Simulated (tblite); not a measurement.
Species: C5H14P (charge +1).
InChI=1S/C5H13P/c1-5(2,3)6-4/h6H,1-4H3/p+1

Method: GFN2-xTB as coded in tblite; computed harmonic values from a numerical Hessian at the method's own geometry, unscaled. The method is semi-empirical: single wavenumbers can be off by several per cent or more. Modes of hydrogen on phosphorus can be 10 to 20 % off.

Harmonic wavenumbers (cm⁻¹): 47.2, 155.1, 158.1, 191.9, 218.8, 229.1, 248.9, 275.2, 334.1, 362.0, 384.3, 519.8, 600.4, 722.0, 759.9, 815.8, 833.7, 926.5, 927.1, 954.7, 956.2, 958.0, 1011.2, 1016.4, 1021.7, 1175.1, 1222.3, 1228.3, 1312.9, 1382.2, 1382.8, 1406.7, 1407.6, 1427.2, 1460.0, 1461.7, 1469.0, 1480.7, 1486.4, 1488.2, 2413.2, 2443.3, 2987.1, 2988.9, 2991.4, 3015.4, 3016.8, 3020.3, 3020.8, 3027.6, 3030.5, 3048.9, 3050.7, 3054.0.

A = 3746, B = 1949, C = 1843 MHz; mass 105.083 u (most abundant isotopes); point group Cs, symmetry number 1.

Problem. What is the zero-point energy?

Solution. ½Σν̃ = 38264 cm⁻¹ = 457.74 kJ/mol.

Problem. Entropy at 400 K, 1 bar (ideal gas, RRHO, classical rotation)?

Solution. Translation 173.02, rotation 119.02, vibration 150.62: S = 442.7 J/(mol K).

Problem. And Cp and H(400 K) − H(0)?

Solution. Cp = 197.14 J/(mol K), of which vibrations give 163.89 (their classical limit is 54 R = 449.0); H(400 K) − H(0) = 46.02 kJ/mol without the zero-point energy, 32.72 from vibrations.

Problem. How do the functions run with temperature in this model?

Solution. 
| T (K) | S (J/(mol K)) | Cp (J/(mol K)) | H − H(0) (kJ/mol) | G − H(0) (kJ/mol) | ln q(vib) |
| --- | --- | --- | --- | --- | --- |
| 150 | 306.4 | 97.2 | 9.27 | -36.69 | 2.22 |
| 250 | 365.2 | 136.6 | 20.95 | -70.35 | 4.60 |
| 298.15 | 391.0 | 156.3 | 28.00 | -88.56 | 5.78 |
| 600 | 535.8 | 263.4 | 92.42 | -229.07 | 13.17 |
| 900 | 656.4 | 331.3 | 182.37 | -408.44 | 20.21 |

q(vib) and H(0) count from the zero-point level.

Problem. Blend soft modes into free rotors: weight 1/[1 + (100 cm⁻¹/ν̃)⁴] for the oscillator and the rest for a rotor with moment μB/(μ + B), μ = h/(8π²ν), B = 10⁻⁴⁴ kg m². What vibrational entropy results?

Solution. 143.53 J/(mol K) in place of 150.62, which changes −T·S at 400 K by +2.84 kJ/mol.

Problem. Which modes carry the vibrational entropy at 400 K?

Solution. 47.2 cm⁻¹: 23.07; 155.1 cm⁻¹: 13.27; 158.1 cm⁻¹: 13.12; 191.9 cm⁻¹: 11.56; 218.8 cm⁻¹: 10.52; 229.1 cm⁻¹: 10.15 J/(mol K); the other 48 give 68.93 together.

Hindered rotation and anharmonicity are outside this model.

Shape of the structure used: `[CH3:1][PH2+:2][C:3]([CH3:4])([CH3:5])[CH3:6]`: C1–P2–C3–C4 180°.
